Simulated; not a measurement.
# 1,2-elimination

Start structure (BNH$_{3}$F, singlet), relaxed at PBE0-D4/def2-TZVP:

```
atom    x (Å)    y (Å)    z (Å)
  B1  -0.1937   0.5397  -0.3311
  F2   0.1722   1.7253   0.1684
  N3   0.1889  -0.6219   0.3283
  H4   0.7346  -0.6164   1.1739
  H5  -0.8428   0.5093  -1.3356
  H6  -0.0590  -1.5360  -0.0038
```

The step: BNH₃F ([NH2][BH][F]) → BNH₂ ([BH][NH]) + HF; bonds formed: F2–H4; bonds broken: B1–F2, N3–H4. Computed with an electronic-structure code (basis: def2-TZVPP and def2-QZVPP); correlated methods freeze the cores. Extrapolation: Hartree–Fock as exp(−7.88 √X), correlation as X^−2.97. Energies below are by CCSD(T) at an estimated basis limit (MP2 extrapolated from triple and quadruple zeta, plus CCSD(T) − MP2 in triple zeta).

What are the electronic barrier and the energy of the step, from the start structure to the end structure? (An estimate is asked for; the value comes from the calculation.)

The calculation gives: Barrier 75.01 kcal/mol; step energy 59.14 kcal/mol (uphill); reverse barrier, their difference, 15.87 kcal/mol. Barrier and step energy count from the start structure, the reverse barrier from the end structure.

The saddle point: One imaginary mode of 547i cm⁻¹.
| pair | start (Å) | saddle (Å) | end (Å) |
| --- | --- | --- | --- |
| F2–H4 | 2.61 | 1.03 | 0.94 |
| B1–F2 | 1.34 | 1.82 | 3.22 |
| N3–H4 | 1.01 | 1.51 | 1.89 |

Zero-point energy (harmonic, PBE0-D4): ZPE is 26.74 kcal/mol at the start and 22.57 kcal/mol at the saddle, so the barrier goes from 75.01 to 70.83 kcal/mol.

First-order rate constant out of the start structure at 898 K by transition-state theory, with harmonic vibrational free energies alone and no tunnelling: ΔA‡ = 70.79 kcal/mol, so k = (kB T/h) exp(−ΔA‡/kB T) ≈ 10^-4 s⁻¹ (an order of magnitude at best: rotation, the number of equivalent paths and anharmonicity are left out).

The T1 diagnostic stays at or below 0.016.

Labels in which every atom is bracketed show which atoms are joined, not bond orders.

For scale, one of the runs: CCSD(T)/def2-TZVPP, 135 basis functions, launched by `dft run in.yaml --threads 2 --pin off --events-out ev --progress --plain --max-ram 4352MiB`. The run took 8 s on 2 CPU threads of an Intel Xeon Platinum 8259CL (shared host), with 0.77 GiB of host memory at its peak.
